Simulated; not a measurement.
A nudged elastic band was laid between two geometries of CH4O + H2N (9 atoms, charge 0, multiplicity 2).

Level of theory: UKS B3LYP-D4/def2-SVP.

```
movable images  : 7
climbing image  : yes
spring          : 5.0 eV/Å²
optimiser       : quadratic models (default)
start path      : through a guess of the saddle point
force threshold : 0.05 eV/Å
iteration limit : 60
end points      : relaxed
```

Initial state:

```xyz
9
Properties=species:S:1:pos:R:3
H -0.088 -0.675 -0.457
O 0.089 -0.158 -1.264
C 0.301 1.167 -0.872
N -0.399 -1.481 1.269
H 0.510 1.771 -1.772
H -0.577 1.629 -0.370
H 1.169 1.296 -0.188
H 0.300 -1.855 1.932
H -1.304 -1.693 1.723
```

Final state:

```xyz
9
Properties=species:S:1:pos:R:3
H -0.095 -1.227 0.272
O 0.349 -0.051 -1.572
C 0.327 1.141 -0.925
N -0.474 -1.085 1.213
H -0.031 1.999 -1.529
H -0.227 1.043 0.038
H 1.369 1.360 -0.584
H 0.146 -1.590 1.849
H -1.363 -1.589 1.238
```

Question: What changes between the two ends?

Answer: Bonds broken: H1–O2. Bonds formed: H1–N4. CH4O + H2N becomes CH3O + H3N.

Question: What energy profile does the band end with?

Answer: The forces met the threshold. The highest image is number 4 of 0 to 8, 20.9 kJ/mol above the first end and 36.3 kJ/mol above the last; the last end lies 15.5 kJ/mol below the first. The profile has 2 maxima (images 4, 6) with wells between them (image 5): this band takes more than one step, which may be the mechanism or a detour left from its start path. A vibrational analysis at the climbing image gives one clearly imaginary mode, 1505i cm⁻¹: a first-order saddle point.

```
image  path coordinate (Å)  energy (kJ/mol)  H1–O2 (Å)  H1–N4 (Å)
    0                 0.00              0.0       0.97       1.93
    1                 0.79              0.1       0.98       1.92
    2                 1.58              0.2       0.98       1.92
    3                 2.38              2.2       0.98       1.81
    4                 3.17             20.9       1.17       1.25
    5                 4.41            -10.7       2.27       1.02
    6                 5.66             -4.5       2.13       1.02
    7                 6.91             -8.3       2.16       1.02
    8                 8.15            -15.5       2.23       1.02
```

Question: What is the geometry of the highest image?

Answer: 
```xyz
9
Properties=species:S:1:pos:R:3:forces:R:3
H -0.786 -0.617 0.053 0.00 0.00 0.00
O -0.340 -0.219 -0.948 0.00 0.00 0.00
C 0.363 0.962 -0.741 0.00 0.00 0.00
N -0.687 -1.204 1.147 0.00 0.00 0.00
H 0.401 1.506 -1.704 0.00 0.00 0.00
H -0.115 1.641 -0.005 0.00 0.00 0.00
H 1.417 0.800 -0.430 0.00 0.00 0.00
H 0.044 -0.741 1.703 0.00 0.00 0.00
H -0.295 -2.128 0.925 0.00 0.00 0.00
```

Run time: 4.2 min on 2 threads of Arm Neoverse V2 (shared host), peak memory 0.17 GiB.
